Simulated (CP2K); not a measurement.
# Si2H5Cl (SMILES [SiH3][SiH2]Cl): PBE0/TZV2P-MOLOPT-PBE0-GTH (core potential)

Aim: the energy change on altering one bond length of Si2H5Cl at PBE0/TZV2P-MOLOPT-PBE0-GTH (core potential), from 2 runs. 

Program for the calculation: CP2K 2026.2.

2 further runs of the same task are left out: 2 set aside as unsound or not needed.

## (1) The structure to begin with

Si2H5Cl: 8 atoms, total charge 0, spin state singlet. SMILES: `[SiH3][SiH2]Cl`. Geometry: relaxed at PBE0-D4/def2-TZVP.

Bond lengths: Si1–Si2 2.338 Å, Si2–Cl3 2.065 Å, Si1–H4 1.488 Å, Si1–H5 1.486 Å, Si1–H6 1.486 Å, Si2–H7 1.485 Å, Si2–H8 1.485 Å. Some angles: Si1–Si2–Cl3 108.7°, Si1–Si2–H7 111.9°, Si1–Si2–H8 111.8°, Cl3–Si2–H7 107.7°, Cl3–Si2–H8 107.7°, Si2–Si1–H4 109.6°, Si2–Si1–H5 109.6°, Si2–Si1–H6 109.6°, H7–Si2–H8 108.8°, H4–Si1–H5 109.3°.

## (2) A single-point energy at PBE0/TZV2P-MOLOPT-PBE0-GTH (core potential)

File run.inp:

```
&global
  project run
  run_type ENERGY
  print_level MEDIUM
&end global
&force_eval
  method QS
  &dft
    basis_set_file_name BASIS_MOLOPT_UZH
    basis_set_file_name BASIS_ADMM_UZH
    potential_file_name POTENTIAL_UZH
    &qs
      method GPW
      eps_default 1.0E-10
    &end qs
    ! plane-wave cutoff in Ry
    &mgrid
      cutoff 400
      rel_cutoff 50
      ngrids 4
    &end mgrid
    ! no periodic images
    &poisson
      periodic NONE
      poisson_solver MULTIPOLE
    &end poisson
    &scf
      scf_guess ATOMIC
      eps_scf 1.0E-06
      max_scf 30
      &ot
        minimizer DIIS
        preconditioner FULL_ALL
      &end ot
      &outer_scf
        eps_scf 1.0E-06
        max_scf 5
      &end outer_scf
    &end scf
    ! exchange and correlation
    &xc
      &xc_functional
        &pbe
          scale_x 0.75
          scale_c 1.0
        &end pbe
      &end xc_functional
      &hf
        fraction 0.25
        &screening
          eps_schwarz 1.0E-09
        &end screening
        &memory
          max_memory 1050
        &end memory
      &end hf
    &end xc
    &auxiliary_density_matrix_method
      admm_type ADMMS
      exch_correction_func PBEX
    &end auxiliary_density_matrix_method
    ! extra output
    &print
      &moments
        periodic F
        reference COM
        max_moment 1
      &end moments
      &mo_cubes
        nlumo 5
        nhomo -1
        write_cube F
      &end mo_cubes
      &hirshfeld OFF
      &end hirshfeld
    &end print
  &end dft
  ! structure
  &subsys
    &cell
      abc 11.5 10.8 10
      periodic NONE
    &end cell
    &coord
      Si     4.854200     6.319400     4.634000
      Si     6.134100     4.498800     5.350200
      Cl     7.992300     5.184700     5.932300
      H      3.507700     5.847700     4.211300
      H      5.526400     6.978300     3.484300
      H      4.706200     7.293300     5.746400
      H      5.518900     3.814800     6.515700
      H      6.337900     3.506700     4.264400
    &end coord
    &kind Si
      basis_set ORB TZV2P-MOLOPT-PBE0-GTH-q4
      basis_set AUX_FIT admm-tzp-q4
      potential GTH-PBE0-q4
    &end kind
    &kind Cl
      basis_set ORB TZV2P-MOLOPT-PBE0-GTH-q7
      basis_set AUX_FIT admm-tzp-q7
      potential GTH-PBE0-q7
    &end kind
    &kind H
      basis_set ORB TZV2P-MOLOPT-PBE0-GTH-q1
      basis_set AUX_FIT admm-tzp-q1
      potential GTH-PBE0-q1
    &end kind
  &end subsys
&end force_eval
```

Started as:

```bash
$ OMP_NUM_THREADS=1 cp2k.psmp -i run.inp -o run.out
```

What it wrote:

```text
CP2K| version string:                                       CP2K version 2026.2
 CP2K| Input file name                                                   run.inp

 GLOBAL| Basis set file name                                    BASIS_MOLOPT_UZH
 GLOBAL| Potential file name                                       POTENTIAL_UZH
 GLOBAL| Coordinate file name                                      __STD_INPUT__
 GLOBAL| Method name                                                        CP2K
 GLOBAL| Project name                                                        run
 GLOBAL| Run type                                                         ENERGY
 GLOBAL| FFT library                                                       FFTW3
 GLOBAL| Diagonalization library                                       ScaLAPACK
 GLOBAL| Global print level                                               MEDIUM
 GLOBAL| Total number of message passing processes                             1
 GLOBAL| Number of threads for this process                                    1
 GLOBAL| CPU model name                                                  UNKNOWN

 CELL| Volume [angstrom^3]:                                          1242.000000
 CELL| Vector a [angstrom]:      11.500     0.000     0.000   |a| =    11.500000
 CELL| Vector b [angstrom]:       0.000    10.800     0.000   |b| =    10.800000
 CELL| Vector c [angstrom]:       0.000     0.000    10.000   |c| =    10.000000
 CELL| Angle (b,c), alpha [degree]:                                    90.000000
 CELL| Angle (a,c), beta  [degree]:                                    90.000000
 CELL| Angle (a,b), gamma [degree]:                                    90.000000
 CELL| Numerically orthorhombic:                                             YES
 CELL| Periodicity                                                          NONE

 GENERATE|  Preliminary Number of Bonds generated:                             0
 GENERATE|  Achieved consistency in connectivity generation.

 PW_GRID| Information for grid number                                          1
 PW_GRID| Cutoff [a.u.]                                                     24.1
 PW_GRID| spherical cutoff:                                                   NO
 PW_GRID|   Bounds   1              0      49                Points:          50
 PW_GRID|   Bounds   2              0      49                Points:          50
 PW_GRID|   Bounds   3              0      49                Points:          50
 PW_GRID| Volume element (a.u.^3)  0.6705E-01     Volume (a.u.^3)      8381.4316
 PW_GRID| Grid span                                                    HALFSPACE

 DFT| Spin restricted Kohn-Sham (RKS) calculation                            RKS
 DFT| Multiplicity                                                             1
 DFT| Number of spin states                                                    1
 DFT| Charge                                                                   0
 DFT| Self-interaction correction (SIC)                                       NO
 DFT| Cutoffs: density                                              1.000000E-10
 DFT|          gradient                                             1.000000E-10
 DFT|          tau                                                  1.000000E-10
 DFT|          cutoff_smoothing_range                               0.000000E+00
 DFT| XC density smoothing                                                  NONE
 DFT| XC derivatives                                                          PW

 FUNCTIONAL| PBE:

 QS| Method:                                                                 GPW
 QS| Density plane wave grid type                        NON-SPHERICAL FULLSPACE
 QS| Number of grid levels:                                                    4
 QS| Density cutoff [a.u.]:                                                200.0
 QS| Multi grid cutoff [a.u.]: 1) grid level                               200.0
 QS|                           2) grid level                                66.7
 QS|                           3) grid level                                22.2
 QS|                           4) grid level                                 7.4
 QS| Grid level progression factor:                                          3.0
 QS| Relative density cutoff [a.u.]:                                        25.0
 QS| Interaction thresholds: eps_pgf_orb:                                1.0E-05
 QS|                         eps_filter_matrix:                          0.0E+00
 QS|                         eps_core_charge:                            1.0E-12
 QS|                         eps_rho_gspace:                             1.0E-10
 QS|                         eps_rho_rspace:                             1.0E-10
 QS|                         eps_gvg_rspace:                             1.0E-05
 QS|                         eps_ppl:                                    1.0E-02
 QS|                         eps_ppnl:                                   1.0E-07

 ADMM| Specific ADMM type specified                                        ADMMS
 ADMM| Density matrix purification method                                   NONE
 ADMM| Orbital projection with charge constrain
 ADMM| Use Merlot (2014) scaling model
 ADMM| eps_filter                                                0.000000000
 ADMM| Exchange functional in correction term                               PBEX

 ATOMIC KIND INFORMATION

  1. Atomic kind: Si                                    Number of atoms:       2

     Orbital Basis Set                                  TZV2P-MOLOPT-PBE0-GTH-q4

[... 190 lines left out ...]
  Step     Update method      Time    Convergence         Total energy    Change
[... 1 line left out ...]
  Decoupling Energy:                                               0.0020167202
[... 2 lines left out ...]
  Decoupling Energy:                                               0.0055401909
[... 1 line left out ...]
  Decoupling Energy:                                               0.0024057025
[... 1 line left out ...]
  Decoupling Energy:                                               0.0005522087
[... 1 line left out ...]
  Decoupling Energy:                                               0.0005220387
[... 1 line left out ...]
  Decoupling Energy:                                               0.0000416718
[... 1 line left out ...]
  Decoupling Energy:                                               0.0000177774
[... 1 line left out ...]
  Decoupling Energy:                                               0.0000549631
[... 1 line left out ...]
  Decoupling Energy:                                               0.0000220435
[... 1 line left out ...]
  Decoupling Energy:                                               0.0000091107
[... 1 line left out ...]
  Decoupling Energy:                                               0.0000117797
[... 1 line left out ...]
  Decoupling Energy:                                               0.0000128290
    12 OT DIIS     0.15E+00    2.8     0.00068777       -25.8490102652 -1.38E-04
  Decoupling Energy:                                               0.0000127549
    13 OT DIIS     0.15E+00    3.0     0.00031277       -25.8490651634 -5.49E-05
  Decoupling Energy:                                               0.0000125681
    14 OT DIIS     0.15E+00    2.8     0.00014841       -25.8490829683 -1.78E-05
  Decoupling Energy:                                               0.0000128294
    15 OT DIIS     0.15E+00    3.0     0.00007103       -25.8490859718 -3.00E-06
  Decoupling Energy:                                               0.0000127001
    16 OT DIIS     0.15E+00    2.8     0.00003405       -25.8490869629 -9.91E-07
  Decoupling Energy:                                               0.0000127930
    17 OT DIIS     0.15E+00    3.0     0.00001740       -25.8490871448 -1.82E-07
  Decoupling Energy:                                               0.0000127326
    18 OT DIIS     0.15E+00    2.8     0.00001086       -25.8490871876 -4.29E-08
  Decoupling Energy:                                               0.0000127567
    19 OT DIIS     0.15E+00    3.1     0.00000683       -25.8490871981 -1.04E-08
  Decoupling Energy:                                               0.0000127529
    20 OT DIIS     0.15E+00    2.8     0.00000278       -25.8490872027 -4.67E-09
  Decoupling Energy:                                               0.0000127506
    21 OT DIIS     0.15E+00    3.0     0.00000180       -25.8490872037 -9.36E-10
  Decoupling Energy:                                               0.0000127522
    22 OT DIIS     0.15E+00    2.8     0.00000112       -25.8490872041 -4.53E-10
  Decoupling Energy:                                               0.0000127514
    23 OT DIIS     0.15E+00    3.0     0.00000067       -25.8490872043 -1.82E-10

  *** SCF run converged in    23 steps ***

  Electronic density on regular grids:        -20.0000000000        0.0000000000
  Core density on regular grids:               19.9999999975       -0.0000000025
  Total charge density on r-space grids:       -0.0000000025
  Total charge density g-space grids:          -0.0000000025

  Overlap energy of the core charge distribution:               0.00000006753553
  Self energy of the core charge distribution:                -60.74508222536222
  Core Hamiltonian energy:                                     14.48202436297685
  Hartree energy:                                              27.48949885061057
  Exchange-correlation energy:                                 -5.45055325242272
  Hartree-Fock Exchange energy:                                -1.62497500765794

  Total energy:                                               -25.84908720431993

  outer SCF iter =    1 RMS gradient =   0.67E-06 energy =        -25.8490872043
  outer SCF loop converged in   1 iterations or   23 steps

 !-----------------------------------------------------------------------------!
                     Mulliken Population Analysis

 #  Atom  Element  Kind  Atomic population                           Net charge
       1     Si       1          3.773712                              0.226288
       2     Si       1          3.630463                              0.369537
       3     Cl       2          7.312097                             -0.312097
[... 4 lines of this table left out ...]
       8     H        3          1.055173                             -0.055173
 # Total charge                             20.000000                 -0.000000

 !-----------------------------------------------------------------------------!

 ELECTRIC/MAGNETIC MOMENTS
  Reference Point [Bohr]             12.07695714     10.07397793     10.07079330
  Charges
    Electronic=    -20.00000000    Core=    20.00000000    Total=    -0.00000000
  Dipoles are based on the traditional operator.
  Dipole moment [Debye]
    X= -0.1313630E+01 Y= -0.2051147E+00 Z= -0.4550558E+00  Total=      1.4052653

  Eigenvalues of the occupied subspace spin            1
 ---------------------------------------------
      -0.85589627     -0.59097195     -0.52892648     -0.40833210
      -0.40085745     -0.37281943     -0.36658185     -0.36391686
      -0.32975319     -0.30114741
 Fermi Energy [eV] :   -8.194638

  Using OT eigensolver for additional unoccupied orbitals spin            1
  Lowest Eigenvalues of the unoccupied subspace spin            1
 -----------------------------------------------------
 WARNING : did not converge in ot_eigensolver
 number of iterations          299  exceeded maximum
 current gradient / target gradient   1.2549825898726713E-002  /    1.0000000000000001E-005
       0.01399871      0.02724252      0.04184094      0.11833509
       0.13871720

 HOMO - LUMO gap [eV] :    8.575562

 ENERGY| Total FORCE_EVAL ( QS ) energy [hartree]            -25.849087204319932

 MEMORY| Estimated peak process memory [MiB]                                1126

 -------------------------------------------------------------------------------
 ----                             MULTIGRID INFO                            ----
 -------------------------------------------------------------------------------
 count for grid        1:          10558          cutoff [a.u.]          200.00
 count for grid        2:          19284          cutoff [a.u.]           66.67
 count for grid        3:          12859          cutoff [a.u.]           22.22
 count for grid        4:           3118          cutoff [a.u.]            7.41
 total gridlevel count  :          45819

 -------------------------------------------------------------------------------
 -                                                                             -
 -                                T I M I N G                                  -
 -                                                                             -
 -------------------------------------------------------------------------------
 SUBROUTINE                       CALLS  ASD         SELF TIME        TOTAL TIME
                                MAXIMUM       AVERAGE  MAXIMUM  AVERAGE  MAXIMUM
 CP2K                                 1  1.0    0.151    0.151   70.741   70.741
 qs_energies                          1  2.0    0.000    0.000   69.959   69.959
 scf_env_do_scf                       1  3.0    0.000    0.000   68.482   68.482
 scf_env_do_scf_inner_loop           23  4.0    0.002    0.002   64.766   64.766
 qs_ks_update_qs_env                 24  5.0    0.000    0.000   63.641   63.641
 rebuild_ks_matrix                   23  6.0    0.000    0.000   63.639   63.639
 qs_ks_build_kohn_sham_matrix        23  7.0    0.003    0.003   63.639   63.639
 qs_vxc_create                       46  8.0    0.001    0.001   46.956   46.956
 xc_vxc_pw_create                    46  9.0    0.540    0.540   46.955   46.955
 fft_wrap_pw1pw2                    765 10.8    0.012    0.012   37.385   37.385
 fft_wrap_pw1pw2_200                486 12.2    3.721    3.721   36.351   36.351
 xc_rho_set_and_dset_create          46 10.0    0.358    0.358   29.346   29.346
 xc_pw_derive                       276 11.0    0.003    0.003   22.813   22.813
 fft3d_s                            766 12.8   20.529   20.529   20.539   20.539
 xc_functional_eval                  46 11.0    0.000    0.000   19.564   19.564
 -------------------------------------------------------------------------------

 -------------------------------------------------------------------------------
```

It took 71 s on 1 thread of Arm Neoverse V2, shared host; peak memory 1.1 GiB.

[end of part 1 of 2]
